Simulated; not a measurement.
Input for the program: R-CCSD(T)/aug-cc-pV(T+d)Z on ClFH2O (a complex), monomers drawn apart or pushed together. Files ending in .json are basis or fitting sets from the Basis Set Exchange.

Input:
```yaml
crystal:
  periodic: [false, false, false]
  atoms:
    - {symbol: O, position_ang: [-0.32912048, 0.46415497, 0.02710747]}
    - {symbol: H, position_ang: [-0.71488718, -0.33334068, -0.35451210]}
    - {symbol: H, position_ang: [0.54676287, 0.55023295, -0.36768104]}
    - {symbol: F, position_ang: [0.70387468, -0.92501210, 5.85289607]}
    - {symbol: Cl, position_ang: [0.40051047, -0.51513297, 4.26259533]}
basis:
  gaussian:
    orbitals: aug-cc-pV_T+d_Z.json
magnetization: {spin_polarized: false}
correlation: {method: ccsd_t, electrons: outside_noble_gas}
scf: {lower_state_search: off}
```

It printed:

```
WARN dft: RAYON_NUM_THREADS=2 ignored (pool sized by the plan → 2); use --threads N
Functional definition: HF
these checks for a lower state are left out or cut short: stability, starts, cluster_reference, orbital_swaps, neighbouring_geometries, increment
integrals: 0.70 GiB planned
1148 factors; integrals over basis functions are off by at most 8.4e-4 eV
mean field: 0.56 GiB planned
mean field evaluation 1: about -17275.5624 eV, gradient 3.9e1 eV
mean field evaluation 2: about -17275.6475 eV, gradient 3.9e1 eV
mean field evaluation 4: about -17278.2315 eV, gradient 2.6e0 eV
mean field evaluation 8: about -17278.2535 eV, gradient 3.0e-1 eV
mean field -17278.25370454 eV, -634.9641120207 hartree, gradient 1.2e-6 eV, S^2 0.000000; 0 other end points of the search recorded, 0 dependent functions left out
7 core orbitals not correlated
reference -17278.25370454 eV, -634.9641120207 hartree; 11, 11 occupied and 175, 175 virtual orbitals, 1148 factors
second order -19.85090655 eV of doubles, -0.00000000 eV of singles
coupled cluster: 2.15 GiB planned
cycle   1  -19.86594796 eV  change   -1.5e-2 eV  update   9.5e-2
cycle   2  -20.32136570 eV  change   -4.6e-1 eV  update   3.1e-2
cycle   3  -20.45153546 eV  change   -1.3e-1 eV  update   1.5e-2
cycle   4  -20.43737148 eV  change    1.4e-2 eV  update   3.2e-3
cycle   5  -20.43614310 eV  change    1.2e-3 eV  update   1.2e-3
cycle   6  -20.43694543 eV  change   -8.0e-4 eV  update   4.0e-4
cycle   7  -20.43675667 eV  change    1.9e-4 eV  update   1.9e-4
cycle   8  -20.43667701 eV  change    8.0e-5 eV  update   7.5e-5
cycle   9  -20.43670725 eV  change   -3.0e-5 eV  update   3.0e-5
cycle  10  -20.43673322 eV  change   -2.6e-5 eV  update   1.2e-5
perturbative correction -0.75856660 eV, -0.0278768085 hartree
Total energy: -17299.44900436 eV, -635.7430249227 hartree
Checks for a lower state left out: stability, starts, cluster_reference, orbital_swaps, neighbouring_geometries, increment
```

The calculation finished and met its thresholds.

Cost: very roughly 60 core-seconds.
